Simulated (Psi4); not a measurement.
**C3H7N (SMILES C1CNC1): CCSD/cc-pVDZ**

What is the energy change on altering one bond length of C3H7N at CCSD/cc-pVDZ? 

Program for the calculation: Psi4 1.11.

## 1. Starting point

C3H7N has 11 atoms, charge 0, and is taken as a singlet. SMILES: `C1CNC1`. Geometry: relaxed at PBE0-D4/def2-TZVP.

Bond lengths: C1–C2 1.537 Å, C2–N3 1.472 Å, C1–C4 1.537 Å, N3–C4 1.472 Å, C1–H5 1.090 Å, C1–H6 1.089 Å, C2–H7 1.099 Å, C2–H8 1.093 Å, N3–H9 1.012 Å, C4–H10 1.099 Å, C4–H11 1.093 Å. Some angles: C1–C2–N3 88.6°, C2–C1–C4 85.6°, C2–N3–C4 90.4°, C1–C4–N3 88.6°, C1–C2–H7 111.6°, C1–C2–H8 118.0°, N3–C2–H7 114.1°, N3–C2–H8 114.8°, C2–C1–H5 112.1°, C2–C1–H6 117.8°.

## 2. The energy at CCSD/cc-pVDZ

Input file input.json:

```json
{
  "schema_name": "qcschema_input",
  "schema_version": 1,
  "molecule": {
    "schema_name": "qcschema_molecule",
    "schema_version": 2,
    "symbols": ["C", "C", "N", "C", "H", "H", "H", "H", "H", "H", "H"],
    "geometry": [-1.31411555, 0.89915059, -0.94102692, -1.12312093, -0.6230994, 1.52413971, 1.22437245, -1.75965628, 0.5596046, 1.5165808, 0.33134458, -1.25012942, -2.45785339, -0.06120823, -2.35968211, -1.88789309, 2.87077744, -0.8086516, -0.85084919, 0.61520034, 3.1684849, -2.6288547, -1.97172134, 1.94927139, 2.63664038, -1.96873557, 1.83142807, 2.69089441, 1.89579215, -0.55382204, 2.194161, -0.22786318, -3.11961658],
    "molecular_charge": 0,
    "molecular_multiplicity": 1,
    "fix_symmetry": "c1"
  },
  "driver": "energy",
  "model": {
    "method": "ccsd",
    "basis": "cc-pVDZ"
  },
  "keywords": {
    "reference": "rhf",
    "puream": true,
    "e_convergence": 1e-09,
    "d_convergence": 1e-08,
    "scf_type": "pk",
    "num_frozen_docc": 4
  }
}
```

The run is started by

```sh
psi4 --qcschema input.json -n 1 --memory 2200MB
```

stdout:

```text
[...]
  Running in c1 symmetry.
[...]
  Nuclear repulsion =  129.351746502784465
[...]
  Multiplicity = 1
[...]
  Nalpha       = 16
  Nbeta        = 16
[...]
    Number of basis functions: 91
[...]
   @RHF iter   1:  -171.99290420352457   -2.10752e-01   4.35672e-03 ADIIS/DIIS
[...]
   @RHF iter  11:  -172.09288987274380   -1.08571e-11   7.46638e-09 DIIS
[...]
    Orbital Energies [Eh]
    ---------------------
    Doubly Occupied:
       1A    -15.534688     2A    -11.249373     3A    -11.249369
       4A    -11.223222     5A     -1.231850     6A     -0.969898
       7A     -0.908913     8A     -0.761590     9A     -0.688570
      10A     -0.652293    11A     -0.549499    12A     -0.527873
      13A     -0.514603    14A     -0.467943    15A     -0.451960
      16A     -0.366607
[...]
  @RHF Final Energy:  -172.09288987274380
   => Energetics <=
    Nuclear Repulsion Energy =            129.3517465027844651
    One-Electron Energy =                -488.1927655966166526
    Two-Electron Energy =                 186.7481292210883908
    Total Energy =                       -172.0928898727437968
[...]
 Multipole Moments:
 ------------------------------------------------------------------------------------
     Multipole            Electronic (a.u.)      Nuclear  (a.u.)        Total (a.u.)
 ------------------------------------------------------------------------------------
 L = 1.  Multiply by 2.5417464519 to convert [e a0] to [Debye]
 Dipole X            :          0.5676090           -0.5048609            0.0627481
 Dipole Y            :         -1.1084728            1.5592607            0.4507879
 Dipole Z            :          0.1587329            0.0560613            0.2147941
 Magnitude           :                                                    0.5032729
[...]
      * MP2 total energy                      = -172.682877398174469
[...]
      * CCSD total energy                     = -172.729493167554466
[...]
```

The result, in JSON:

```text
{
 "driver": "energy",
 "model": {
  "method": "ccsd",
  "basis": "cc-pVDZ"
 },
 "success": true,
 "return_result": -172.72949316755447,
 "properties": {
  "calcinfo_nbasis": 91,
  "calcinfo_nmo": 91,
  "calcinfo_nalpha": 16,
  "calcinfo_nbeta": 16,
  "calcinfo_natom": 11,
  "nuclear_repulsion_energy": 129.35174650278447,
  "return_energy": -172.72949316755447,
  "scf_one_electron_energy": -488.19276559661665,
  "scf_two_electron_energy": 186.7481292210884,
  "scf_dipole_moment": [0.0627481124931899, 0.45078790985257844, 0.2147941190249849],
  "scf_total_energy": -172.0928898727438,
  "scf_iterations": 11,
  "mp2_same_spin_correlation_energy": -0.1407159564981817,
  "mp2_opposite_spin_correlation_energy": -0.4492715689314677,
  "mp2_singles_energy": -4.745465299349022e-28,
  "mp2_doubles_energy": -0.5899875254296494,
  "mp2_correlation_energy": -0.5899875254296494,
  "mp2_total_energy": -172.68287739817447,
  "ccsd_same_spin_correlation_energy": -0.12871453759481766,
  "ccsd_opposite_spin_correlation_energy": -0.507888757214827,
  "ccsd_singles_energy": 0.0,
  "ccsd_doubles_energy": -0.6366032948096446,
  "ccsd_correlation_energy": -0.6366032948096446,
  "ccsd_total_energy": -172.72949316755447,
  "ccsd_iterations": 16
 }
}
```

It took 24 s on 1 thread of Intel Xeon 6975P-C (Granite Rapids), shared host; peak memory 0.68 GiB.

## 3. The distorted shape, same level

Input file c3h7n.in:

```
memory 2200 mb

molecule {
  C     -0.575906     0.582836    -0.531708
  C     -0.474836    -0.222704     0.772802
  N      0.767404    -0.824144     0.262392
  C      0.922034     0.282366    -0.695278
  H     -1.181146     0.074636    -1.282428
  H     -0.879536     1.626176    -0.461658
  H     -0.330756     0.432576     1.642952
  H     -1.391130    -1.043390     1.031510
  H      1.514744    -0.934784     0.935412
  H      1.543454     1.110236    -0.326808
  H      1.280594    -0.013554    -1.684568
  symmetry c1
}

set basis cc-pVDZ
set puream true
set e_convergence 1e-09
set d_convergence 1e-08
set scf_type pk
set num_frozen_docc 4

result, w = energy("ccsd", return_wfn=True)
```

The run is started by

```sh
psi4 -n 1 c3h7n.in c3h7n.out
```

c3h7n.out:

```text
[...]
  Running in c1 symmetry.
[...]
  Nuclear repulsion =  128.694824966498686
[...]
  Multiplicity = 1
[...]
  Nalpha       = 16
  Nbeta        = 16
[...]
    Number of basis functions: 91
[...]
   @RHF iter   1:  -171.97824260934610   -2.84245e-01   4.36870e-03 ADIIS/DIIS
[...]
   @RHF iter  11:  -172.07963901827085   -1.12266e-11   9.08564e-09 DIIS
[...]
    Orbital Energies [Eh]
    ---------------------
    Doubly Occupied:
       1A    -15.538361     2A    -11.267701     3A    -11.251807
       4A    -11.225905     5A     -1.234355     6A     -0.972063
       7A     -0.901225     8A     -0.757706     9A     -0.690913
      10A     -0.639297    11A     -0.548857    12A     -0.524210
      13A     -0.514170    14A     -0.470588    15A     -0.445494
      16A     -0.366061
[...]
  @RHF Final Energy:  -172.07963901827085
   => Energetics <=
    Nuclear Repulsion Energy =            128.6948249664986861
    One-Electron Energy =                -486.8514986148505272
    Two-Electron Energy =                 186.0770346300809877
    Total Energy =                       -172.0796390182708535
[...]
 Multipole Moments:
 ------------------------------------------------------------------------------------
     Multipole            Electronic (a.u.)      Nuclear  (a.u.)        Total (a.u.)
 ------------------------------------------------------------------------------------
 L = 1.  Multiply by 2.5417464519 to convert [e a0] to [Debye]
 Dipole X            :          0.7379777           -0.6030384            0.1349393
 Dipole Y            :         -0.9670612            1.4713271            0.5042659
 Dipole Z            :          0.0908307            0.0837807            0.1746114
 Magnitude           :                                                    0.5504379
[...]
      * MP2 total energy                      = -172.672138743847029
[...]
      * CCSD total energy                     = -172.719191380168382
[...]
```

Run time: 24 s. Hardware: 1 thread of Intel Xeon 6975P-C (Granite Rapids), shared host; peak memory 0.68 GiB.

## 4. Outcome

Level: CCSD/cc-pVDZ, 4 core orbitals frozen.

| quantity | value |
| --- | --- |
| first shape: total energy | -172.72949 Eh |
| first shape: HOMO energy (Hartree–Fock orbitals) | -9.98 eV |
| first shape: LUMO energy (Hartree–Fock orbitals) | 4.94 eV |
| first shape: HOMO–LUMO gap (Hartree–Fock orbitals) | 14.92 eV |
| first shape: correlation energy (4 core orbitals frozen) | -636.6 mEh |
| first shape: T1 diagnostic | 0.008 |
| distorted shape: total energy | -172.71919 Eh |
| distorted shape: HOMO energy (Hartree–Fock orbitals) | -9.96 eV |
| distorted shape: LUMO energy (Hartree–Fock orbitals) | 4.86 eV |
| distorted shape: HOMO–LUMO gap (Hartree–Fock orbitals) | 14.82 eV |
| distorted shape: correlation energy (4 core orbitals frozen) | -639.6 mEh |
| distorted shape: T1 diagnostic | 0.008 |
| energy change with the C2–H8 bond stretched from 1.093 to 1.257 Å | 0.280 eV |

What this shows: With the C2–H8 bond stretched from 1.093 to 1.257 Å the energy rises by 0.28 eV (27.0 kJ/mol). The first shape isn't relaxed at this level, so the change isn't measured from a minimum.
